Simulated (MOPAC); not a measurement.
**C3H6N (SMILES C=C[N]C) at MNDOD**

What is the adiabatic ionisation energy of C3H6N at MNDOD? 

The results are computed with MOPAC 23.2.5.

9 further runs of the same task are left out: 9 set aside as unsound or not needed.

### 1 Starting point

C3H6N: 10 atoms, total charge 0, spin state doublet. SMILES: `C=C[N]C`. All atoms were displaced at random from a relaxed shape. The run starts from this shape.

Bond lengths: C1–C2 1.400 Å, C2–N3 1.277 Å, N3–C4 1.420 Å, C1–H5 1.062 Å, C1–H6 1.091 Å, C2–H7 1.119 Å, C4–H8 1.080 Å, C4–H9 1.113 Å, C4–H10 1.102 Å. Some angles: C1–C2–N3 122.0°, C2–N3–C4 117.9°, C1–C2–H7 116.6°, N3–C2–H7 121.4°, C2–C1–H5 120.4°, C2–C1–H6 120.5°, N3–C4–H8 110.0°, N3–C4–H9 113.7°, N3–C4–H10 109.7°, H5–C1–H6 119.1°.

### 2 A structure relaxation at MNDOD

Input file c3h6n.mop:

```
MNDOD BONDS EF CHARGE=0 GNORM=0.01 UHF GRADIENTS CYCLES=300 DISP THREADS=1 AUX(PRECISION=6)
optimise of C3H6N

C -0.960319 1 1.407877 1 -1.010223 1
C -0.082579 1 0.607454 1 -0.268912 1
N -0.374871 1 -0.591135 1 0.061240 1
C 0.587692 1 -1.329603 1 0.799486 1
H -1.915296 1 1.038876 1 -1.293376 1
H -0.678728 1 2.422791 1 -1.293448 1
H 0.905243 1 1.060397 1 -0.003134 1
H 0.835679 1 -2.241165 1 0.275706 1
H 1.526025 1 -0.765854 1 0.998881 1
H 0.151964 1 -1.651035 1 1.759111 1
```

The run is started by

```sh
$ mopac c3h6n.mop
```

c3h6n.out, cut to the lines that bear on the results:

```text
MOPAC v23.2.5
MNDOD CALCULATION RESULTS
[...]
 *  GNORM      - EXIT WHEN GRADIENT NORM DROPS BELOW 0.010
[...]
           Empirical Formula: C3 H6 N  =    10 atoms
      MOLECULAR POINT GROUP   :   Cs
[...]
 CYCLE:     1 TIME:   0.000 TIME LEFT:  2.00D  GRAD.:   121.417 HEAT:  37.25963
[...]
 CYCLE:    49 TIME:   0.000 TIME LEFT:  2.00D  GRAD.:     0.024 HEAT:  31.77985
[...]
     SCF FIELD WAS ACHIEVED
[...]
                              SUM =         31.77985 KCAL/MOL = FINAL HEAT OF FORMATION
          TOTAL ENERGY            =       -674.81456 EV
          ELECTRONIC ENERGY       =      -2088.35370 EV
          CORE-CORE REPULSION     =       1413.53914 EV
          COSMO AREA              =        106.01 SQUARE ANGSTROMS
          COSMO VOLUME            =         88.00 CUBIC ANGSTROMS
          GRADIENT NORM           =          0.02397          =       0.00758 PER ATOM
          IONIZATION POTENTIAL    =          9.688302 EV
          ALPHA SOMO LUMO (EV)    =         -9.688  1.208
          BETA  SOMO LUMO (EV)    =        -10.608  0.033
          NO. OF ALPHA ELECTRONS  =         12
          NO. OF BETA  ELECTRONS  =         11
          MOLECULAR WEIGHT        =         56.0871         POINT GROUP:  Cs
[...]
                             CARTESIAN COORDINATES
   1    C       -0.995781313     1.425531722    -1.029542050
   2    C       -0.048946149     0.659943828    -0.288950939
   3    N       -0.340767972    -0.576636425     0.078805048
   4    C        0.596310526    -1.383079118     0.830883280
   5    H       -1.971020980     1.050319588    -1.319512734
   6    H       -0.761369920     2.440180396    -1.335587813
   7    H        0.908133034     1.152868736    -0.053094988
   8    H        0.830975849    -2.297753155     0.238314763
   9    H        1.562133923    -0.892776802     1.095504152
  10    H        0.105467507    -1.700418134     1.780117647
           Empirical Formula: C3 H6 N  =    10 atoms
[...]
              NET ATOMIC CHARGES AND DIPOLE CONTRIBUTIONS
  ATOM NO.   TYPE          CHARGE      No. of ELECS.   s-Pop       p-Pop
    1          C          -0.048109        4.0481     1.25509     2.79302
    2          C           0.035652        3.9643     1.22552     2.73883
    3          N          -0.251624        5.2516     1.72554     3.52608
    4          C           0.118150        3.8818     1.22309     2.65876
    5          H           0.062804        0.9372     0.93720
    6          H           0.042810        0.9572     0.95719
    7          H           0.038320        0.9617     0.96168
    8          H           0.013293        0.9867     0.98671
    9          H          -0.024777        1.0248     1.02478
   10          H           0.013482        0.9865     0.98652
 DIPOLE           X         Y         Z       TOTAL
 POINT-CHG.     0.262     0.576    -0.118     0.643
 HYBRID         0.886     0.459     0.217     1.021
 SUM            1.148     1.035     0.099     1.549
[...]
                    (S**2)  =    0.904061
[...]
 * JOB ENDED NORMALLY *
[...]
```

Run time: 0.14 s. Hardware: 1 thread of AMD EPYC 9R14 (Zen 4), shared host.

Step by step:

```
step  energy from the first frame kept (eV)  largest force (eV/Å)
   0                                 0.0000                3.3861
   2                                -0.0903                2.3720
   4                                -0.1938                0.7561
   6                                -0.2134                0.4863
   8                                -0.2231                0.3883
  10                                -0.2306                0.1745
  12                                -0.2325                0.1672
  14                                -0.2347                0.0824
  16                                -0.2366                0.0623
  18                                -0.2373                0.0341
  20                                -0.2374                0.0141
  22                                -0.2375                0.0178
  24                                -0.2376                0.0109
  26                                -0.2376                0.0036
  28                                -0.2376                0.0014
  30                                -0.2376                0.0005
  32                                -0.2376                0.0006
  34                                -0.2376                0.0005
  36                                -0.2376                0.0005
  38                                -0.2376                0.0005
  40                                -0.2376                0.0005
  42                                -0.2376                0.0005
  44                                -0.2376                0.0005
  46                                -0.2376                0.0007
  48                                -0.2376                0.0006
```

After the run. Bond lengths: C1–C2 1.425 Å, C2–N3 1.323 Å, N3–C4 1.447 Å, C1–H5 1.084 Å, C1–H6 1.085 Å, C2–H7 1.102 Å, C4–H8 1.115 Å, C4–H9 1.115 Å, C4–H10 1.115 Å. Some angles: C1–C2–N3 120.0°, C2–N3–C4 121.5°, C1–C2–H7 116.6°, N3–C2–H7 123.4°, C2–C1–H5 123.4°, C2–C1–H6 120.3°, N3–C4–H8 108.5°, N3–C4–H9 116.1°, N3–C4–H10 108.4°, H5–C1–H6 116.2°.

### 3 The singlet cation: a structure relaxation at MNDOD

Input file calc.mop:

```
disp cycles=300 gnorm=0.05 charge=1 mndod aux(precision=9) threads=1
C3H6N optimise

C     -0.995781 +1     1.425532 +1    -1.029542 +1
C     -0.048946 +1     0.659944 +1    -0.288951 +1
N     -0.340768 +1    -0.576636 +1     0.078805 +1
C      0.596311 +1    -1.383079 +1     0.830883 +1
H     -1.971021 +1     1.050320 +1    -1.319513 +1
H     -0.761370 +1     2.440180 +1    -1.335588 +1
H      0.908133 +1     1.152869 +1    -0.053095 +1
H      0.830976 +1    -2.297753 +1     0.238315 +1
H      1.562134 +1    -0.892777 +1     1.095504 +1
H      0.105468 +1    -1.700418 +1     1.780118 +1
```

The run is started by

```sh
$ mopac calc.mop
```

calc.out:

```text
MOPAC v23.2.5
MNDOD CALCULATION RESULTS

 *  MNDOD      - The MNDOD Hamiltonian to be used
 *
 *
 *
 *                 CHARGE ON SYSTEM = +1
 *
 *
 *
 *  THREADS=1  - MULTI-THREADING NOT USED
 *  CYCLES=    - DO A MAXIMUM OF 300 STEPS
 *  GNORM      - EXIT WHEN GRADIENT NORM DROPS BELOW 0.050
 *  AUX        - OUTPUT AUXILIARY INFORMATION
 *  DISP       - PRINT DISPERSION AND HYDROGEN BOND ENERGIES
disp cycles=300 gnorm=0.05 charge=1 mndod aux(precision=9) threads=1
 C3H6N optimise

   ATOM   CHEMICAL          X               Y               Z
  NUMBER   SYMBOL      (ANGSTROMS)     (ANGSTROMS)     (ANGSTROMS)

     1       C         -0.99578100  *   1.42553200  *  -1.02954200  *
     2       C         -0.04894600  *   0.65994400  *  -0.28895100  *
     3       N         -0.34076800  *  -0.57663600  *   0.07880500  *
     4       C          0.59631100  *  -1.38307900  *   0.83088300  *
     5       H         -1.97102100  *   1.05032000  *  -1.31951300  *
     6       H         -0.76137000  *   2.44018000  *  -1.33558800  *
     7       H          0.90813300  *   1.15286900  *  -0.05309500  *
     8       H          0.83097600  *  -2.29775300  *   0.23831500  *
     9       H          1.56213400  *  -0.89277700  *   1.09550400  *
    10       H          0.10546800  *  -1.70041800  *   1.78011800  *

          CARTESIAN COORDINATES

    NO.       ATOM           X           Y           Z

     1         C         -0.9958      1.4255     -1.0295
     2         C         -0.0489      0.6599     -0.2890
     3         N         -0.3408     -0.5766      0.0788
     4         C          0.5963     -1.3831      0.8309
     5         H         -1.9710      1.0503     -1.3195
     6         H         -0.7614      2.4402     -1.3356
     7         H          0.9081      1.1529     -0.0531
     8         H          0.8310     -2.2978      0.2383
     9         H          1.5621     -0.8928      1.0955
    10         H          0.1055     -1.7004      1.7801

           Empirical Formula: C3 H6 N  =    10 atoms

      MOLECULAR POINT GROUP   :   Cs

      RHF CALCULATION, NO. OF DOUBLY OCCUPIED LEVELS = 11

          Geometry optimization using EF

          DIAGONAL MATRIX USED AS START HESSIAN

 CYCLE:     1 TIME:   0.000 TIME LEFT:  2.00D  GRAD.:    21.137 HEAT:  240.9991
 CYCLE:     2 TIME:   0.008 TIME LEFT:  2.00D  GRAD.:    26.884 HEAT:  240.9409
 CYCLE:     3 TIME:   0.000 TIME LEFT:  2.00D  GRAD.:    24.605 HEAT:  240.8496
 CYCLE:     4 TIME:   0.000 TIME LEFT:  2.00D  GRAD.:    22.332 HEAT:  240.7924
 CYCLE:     5 TIME:   0.000 TIME LEFT:  2.00D  GRAD.:    24.073 HEAT:  240.7712
 CYCLE:     6 TIME:   0.008 TIME LEFT:  2.00D  GRAD.:    18.455 HEAT:  240.6875
 CYCLE:     7 TIME:   0.000 TIME LEFT:  2.00D  GRAD.:    19.976 HEAT:  240.6645
 CYCLE:     8 TIME:   0.000 TIME LEFT:  2.00D  GRAD.:     8.312 HEAT:  240.5687
 CYCLE:     9 TIME:   0.000 TIME LEFT:  2.00D  GRAD.:     8.401 HEAT:  240.5367
 CYCLE:    10 TIME:   0.000 TIME LEFT:  2.00D  GRAD.:     5.850 HEAT:  240.4754
 CYCLE:    11 TIME:   0.008 TIME LEFT:  2.00D  GRAD.:     6.136 HEAT:  240.4213
 CYCLE:    12 TIME:   0.000 TIME LEFT:  2.00D  GRAD.:     5.012 HEAT:  240.3542
 CYCLE:    13 TIME:   0.000 TIME LEFT:  2.00D  GRAD.:     8.604 HEAT:  240.2856
 CYCLE:    14 TIME:   0.000 TIME LEFT:  2.00D  GRAD.:     9.864 HEAT:  240.2808
 CYCLE:    15 TIME:   0.008 TIME LEFT:  2.00D  GRAD.:     2.560 HEAT:  240.2430
 CYCLE:    16 TIME:   0.000 TIME LEFT:  2.00D  GRAD.:     1.767 HEAT:  240.2385
 CYCLE:    17 TIME:   0.000 TIME LEFT:  2.00D  GRAD.:     0.896 HEAT:  240.2356
 CYCLE:    18 TIME:   0.000 TIME LEFT:  2.00D  GRAD.:     0.718 HEAT:  240.2341
 CYCLE:    19 TIME:   0.000 TIME LEFT:  2.00D  GRAD.:     0.601 HEAT:  240.2333
 CYCLE:    20 TIME:   0.008 TIME LEFT:  2.00D  GRAD.:     1.040 HEAT:  240.2297
 CYCLE:    21 TIME:   0.000 TIME LEFT:  2.00D  GRAD.:     0.768 HEAT:  240.2282
 CYCLE:    22 TIME:   0.000 TIME LEFT:  2.00D  GRAD.:     0.675 HEAT:  240.2263
 CYCLE:    23 TIME:   0.000 TIME LEFT:  2.00D  GRAD.:     0.279 HEAT:  240.2256
 CYCLE:    24 TIME:   0.008 TIME LEFT:  2.00D  GRAD.:     0.170 HEAT:  240.2255
 CYCLE:    25 TIME:   0.000 TIME LEFT:  2.00D  GRAD.:     0.183 HEAT:  240.2253
 CYCLE:    26 TIME:   0.000 TIME LEFT:  2.00D  GRAD.:     0.192 HEAT:  240.2252
 CYCLE:    27 TIME:   0.000 TIME LEFT:  2.00D  GRAD.:     0.182 HEAT:  240.2251
 CYCLE:    28 TIME:   0.000 TIME LEFT:  2.00D  GRAD.:     0.192 HEAT:  240.2250
 CYCLE:    29 TIME:   0.008 TIME LEFT:  2.00D  GRAD.:     0.231 HEAT:  240.2249
 CYCLE:    30 TIME:   0.000 TIME LEFT:  2.00D  GRAD.:     0.487 HEAT:  240.2249
 CYCLE:    31 TIME:   0.000 TIME LEFT:  2.00D  GRAD.:     0.277 HEAT:  240.2247
 CYCLE:    32 TIME:   0.000 TIME LEFT:  2.00D  GRAD.:     0.136 HEAT:  240.2246
 CYCLE:    33 TIME:   0.008 TIME LEFT:  2.00D  GRAD.:     0.138 HEAT:  240.2245
 CYCLE:    34 TIME:   0.000 TIME LEFT:  2.00D  GRAD.:     0.634 HEAT:  240.2249
 CYCLE:    35 TIME:   0.000 TIME LEFT:  2.00D  GRAD.:     1.280 HEAT:  240.2281
 CYCLE:    36 TIME:   0.000 TIME LEFT:  2.00D  GRAD.:     0.214 HEAT:  240.2239
 CYCLE:    37 TIME:   0.008 TIME LEFT:  2.00D  GRAD.:     0.222 HEAT:  240.2238
 CYCLE:    38 TIME:   0.000 TIME LEFT:  2.00D  GRAD.:     0.214 HEAT:  240.2237
 CYCLE:    39 TIME:   0.000 TIME LEFT:  2.00D  GRAD.:     0.173 HEAT:  240.2236
 CYCLE:    40 TIME:   0.000 TIME LEFT:  2.00D  GRAD.:     0.193 HEAT:  240.2235
 CYCLE:    41 TIME:   0.008 TIME LEFT:  2.00D  GRAD.:     0.276 HEAT:  240.2235
 CYCLE:    42 TIME:   0.000 TIME LEFT:  2.00D  GRAD.:     0.366 HEAT:  240.2238
 CYCLE:    43 TIME:   0.000 TIME LEFT:  2.00D  GRAD.:     0.233 HEAT:  240.2234
 CYCLE:    44 TIME:   0.000 TIME LEFT:  2.00D  GRAD.:     1.121 HEAT:  240.2275
 CYCLE:    45 TIME:   0.000 TIME LEFT:  2.00D  GRAD.:     0.118 HEAT:  240.2233
 CYCLE:    46 TIME:   0.008 TIME LEFT:  2.00D  GRAD.:     0.074 HEAT:  240.2232
 CYCLE:    47 TIME:   0.000 TIME LEFT:  2.00D  GRAD.:     1.904 HEAT:  240.2267
 CYCLE:    48 TIME:   0.000 TIME LEFT:  2.00D  GRAD.:     0.106 HEAT:  240.2232
 CYCLE:    49 TIME:   0.000 TIME LEFT:  2.00D  GRAD.:     0.050 HEAT:  240.2231

     GRADIENT =  0.04955 IS LESS THAN CUTOFF =  0.05000

 -------------------------------------------------------------------------------
 disp cycles=300 gnorm=0.05 charge=1 mndod aux(precision=9) threads=1
 C3H6N optimise

     GEOMETRY OPTIMISED USING EIGENVECTOR FOLLOWING (EF).
     SCF FIELD WAS ACHIEVED

                              MNDOD CALCULATION

          FINAL HEAT OF FORMATION =        240.22314 KCAL/MOL =    1005.09361 KJ/MOL

          TOTAL ENERGY            =     -15353.45523 KCAL/MOL = ELECTRONIC ENERGY + CORE-CORE REPULSION
          ENERGY OF ATOMS         =      15593.67837 KCAL/MOL
                              SUM =        240.22314 KCAL/MOL
          DISPERSION ENERGY       =          0.00000 KCAL/MOL
                              SUM =        240.22314 KCAL/MOL = FINAL HEAT OF FORMATION

          TOTAL ENERGY            =       -665.77578 EV
          ELECTRONIC ENERGY       =      -2080.02241 EV
          CORE-CORE REPULSION     =       1414.24663 EV
          COSMO AREA              =        106.33 SQUARE ANGSTROMS
          COSMO VOLUME            =         88.23 CUBIC ANGSTROMS

          GRADIENT NORM           =          0.04955          =       0.01567 PER ATOM
          IONIZATION POTENTIAL    =         16.865368 EV
          HOMO LUMO ENERGIES (EV) =        -16.865 -8.301
          NO. OF FILLED LEVELS    =         11
          MOLECULAR WEIGHT        =         56.0871         POINT GROUP:  Cs

          MOLECULAR DIMENSIONS (Angstroms)

            Atom       Atom       Distance
            H     8    H     6     5.24123
            H     9    H     5     3.09357
            H     8    H    10     1.74303

          SCF CALCULATIONS        =         53

          WALL-CLOCK TIME         =      0.102 SECONDS
          COMPUTATION TIME        =      0.051 SECONDS

   ATOM   CHEMICAL          X               Y               Z
  NUMBER   SYMBOL      (ANGSTROMS)     (ANGSTROMS)     (ANGSTROMS)

     1       C         -1.01104100  *   1.39512272  *  -1.02503637  *
     2       C         -0.00709066  *   0.69898480  *  -0.28238183  *
     3       N         -0.29391264  *  -0.53466195  *   0.07819701  *
     4       C          0.58202027  *  -1.39769813  *   0.82989005  *
     5       H         -1.97707274  *   0.95632558  *  -1.29469056  *
     6       H         -0.83907615  *   2.42323481  *  -1.35803111  *
     7       H          0.93477749  *   1.22164225  *  -0.05575115  *
     8       H          0.74464726  *  -2.31886229  *   0.21511555  *
     9       H          1.56484219  *  -0.96217463  *   1.11270474  *
    10       H          0.02905543  *  -1.70354823  *   1.75385668  *

                             CARTESIAN COORDINATES

   1    C       -1.011041003     1.395122716    -1.025036367
   2    C       -0.007090664     0.698984796    -0.282381825
   3    N       -0.293912637    -0.534661948     0.078197007
   4    C        0.582020265    -1.397698129     0.829890046
   5    H       -1.977072742     0.956325580    -1.294690564
   6    H       -0.839076154     2.423234811    -1.358031112
   7    H        0.934777489     1.221642251    -0.055751147
   8    H        0.744647260    -2.318862288     0.215115548
   9    H        1.564842193    -0.962174631     1.112704743
  10    H        0.029055426    -1.703548233     1.753856679

           Empirical Formula: C3 H6 N  =    10 atoms

      MOLECULAR POINT GROUP   :   Cs

                  EIGENVALUES
 -45.26870 -38.81275 -32.57877 -27.00239 -23.12675 -21.92498 -20.64140 -20.15905
 -18.98191 -17.25519 -16.86537  -8.30121  -4.85471  -2.89215  -2.33378  -2.20453
  -1.49948  -1.27619  -0.77902  -0.67870   0.44709   0.97215

              NET ATOMIC CHARGES AND DIPOLE CONTRIBUTIONS

  ATOM NO.   TYPE          CHARGE      No. of ELECS.   s-Pop       p-Pop
    1          C           0.466947        3.5331     1.30229     2.23076
    2          C          -0.098438        4.0984     1.23667     2.86177
    3          N          -0.023568        5.0236     1.71794     3.30563
    4          C           0.065274        3.9347     1.23683     2.69790
    5          H           0.120133        0.8799     0.87987
    6          H           0.109764        0.8902     0.89024
    7          H           0.125020        0.8750     0.87498
    8          H           0.097738        0.9023     0.90226
    9          H           0.039460        0.9605     0.96054
   10          H           0.097670        0.9023     0.90233
 DIPOLE           X         Y         Z       TOTAL
 POINT-CHG.    -1.649     2.872    -1.911     3.823
 HYBRID         0.693     0.462     0.136     0.845
 SUM           -0.955     3.334    -1.774     3.896

          ATOMIC ORBITAL ELECTRON POPULATIONS

     Atom    s        px        py        pz
    1  C   1.30229   0.86312   0.90241   0.46523
    2  C   1.23667   0.96184   0.91133   0.98859
    3  N   1.71794   1.37099   1.03778   0.89686
    4  C   1.23683   0.88789   0.89259   0.91743
    5  H   0.87987
    6  H   0.89024
    7  H   0.87498
    8  H   0.90226
    9  H   0.96054
   10  H   0.90233

 *                    *
 * JOB ENDED NORMALLY *
 *                    *

 TOTAL JOB TIME:             0.10 SECONDS

 == MOPAC DONE ==
```

Wall time 0.12 s (1 thread of AMD EPYC 9R14 (Zen 4), shared host).

Steps, from the record of the run:

```
step  energy from the first frame kept (eV)  largest force (eV/Å)
   0                                 0.0000                0.4341
   2                                -0.0065                0.7030
   4                                -0.0099                0.7829
   6                                -0.0145                0.5524
   8                                -0.0201                0.1761
  10                                -0.0251                0.1355
  12                                -0.0309                0.2117
  14                                -0.0328                0.0463
  16                                -0.0331                0.0232
  18                                -0.0332                0.0108
  20                                -0.0334                0.0143
  22                                -0.0335                0.0060
  24                                -0.0336                0.0037
  26                                -0.0336                0.0041
  28                                -0.0336                0.0043
  30                                -0.0336                0.0049
  32                                -0.0336                0.0033
  34                                -0.0334                0.0250
  36                                -0.0336                0.0052
  38                                -0.0336                0.0044
  40                                -0.0336                0.0049
  42                                -0.0336                0.0060
  44                                -0.0336                0.0025
  46                                -0.0335                0.0401
  48                                -0.0337                0.0010
```

After the run. Bond lengths: C1–C2 1.430 Å, C2–N3 1.317 Å, N3–C4 1.441 Å, C1–H5 1.095 Å, C1–H6 1.094 Å, C2–H7 1.101 Å, C4–H8 1.119 Å, C4–H9 1.112 Å, C4–H10 1.119 Å. Some angles: C1–C2–N3 116.5°, C2–N3–C4 124.8°, C1–C2–H7 118.5°, N3–C2–H7 125.1°, C2–C1–H5 123.5°, C2–C1–H6 120.3°, N3–C4–H8 107.1°, N3–C4–H9 115.8°, N3–C4–H10 107.1°, H5–C1–H6 116.1°.

### 4 Outcome

Level: MNDOD.

```
                                                               quantity           value
                                  run 1, MNDOD: total energy at the end    -24.79898 Eh
                                            run 1, MNDOD: dipole moment          1.55 D
                               run 1, MNDOD: HOMO energy (over α and β)        -9.69 eV
                               run 1, MNDOD: LUMO energy (over α and β)         0.03 eV
                                        run 1, MNDOD: heat of formation   31.8 kcal/mol
                                                     run 1, MNDOD: ⟨S²⟩           0.904
                                singlet cation: total energy at the end    -24.46681 Eh
                                            singlet cation: HOMO energy       -16.86 eV
                                            singlet cation: LUMO energy        -8.30 eV
                                          singlet cation: HOMO–LUMO gap         8.56 eV
                                      singlet cation: heat of formation  240.2 kcal/mol
adiabatic ionisation energy (to the singlet cation, no zero-point term)        9.039 eV
```

What this shows: The adiabatic ionisation energy (to the singlet cation, no zero-point term) is 9.04 eV (208 kcal/mol). ⟨S²⟩ (run 1, MNDOD) is 0.90 where a pure doublet has 0.75: the reference is spin-contaminated. The optimisation (run 1, MNDOD) took 48 steps and changed the energy by -0.238 eV. The optimisation (singlet cation) took 48 steps and changed the energy by -0.034 eV.
